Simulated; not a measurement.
Input for the program: R-SVWN5/def2-TZVPP on CH2O2 (SMILES O=CO), a point of a torsion scan.

Input:
```yaml
crystal:
  periodic: [false, false, false]
  atoms:
    - {symbol: O, position_ang: [-0.69350663, 1.15619293, 0.12454613]}
    - {symbol: C, position_ang: [-0.41587921, -0.00185960, 0.06354081]}
    - {symbol: O, position_ang: [0.77572970, -0.49623241, -0.23614531]}
    - {symbol: H, position_ang: [-1.14246622, -0.82452574, 0.15423422]}
    - {symbol: H, position_ang: [1.47505594, 0.16663861, -0.11107477]}
basis:
  gaussian:
    orbitals: def2-TZVPP
hamiltonian:
  xc: {name: SVWN5}
scf: {lower_state_search: off}
```

The head of its log:

```
WARN dft: RAYON_NUM_THREADS=2 ignored (pool sized by the plan → 2); use --threads N
Functional definition: SVWN5
these checks for a lower state are left out or cut short: stability, starts, cluster_reference, orbital_swaps, neighbouring_geometries, increment
integrals: 0.03 GiB planned
600 factors; their error is unknown
mean field: 0.28 GiB planned
mean field evaluation 1: about -5121.1201 eV, gradient 6.2e1 eV
mean field evaluation 2: about -5103.3843 eV, gradient 1.2e2 eV
```

Question: What total energy does the run end on?

Answer: -188.4248 hartree.
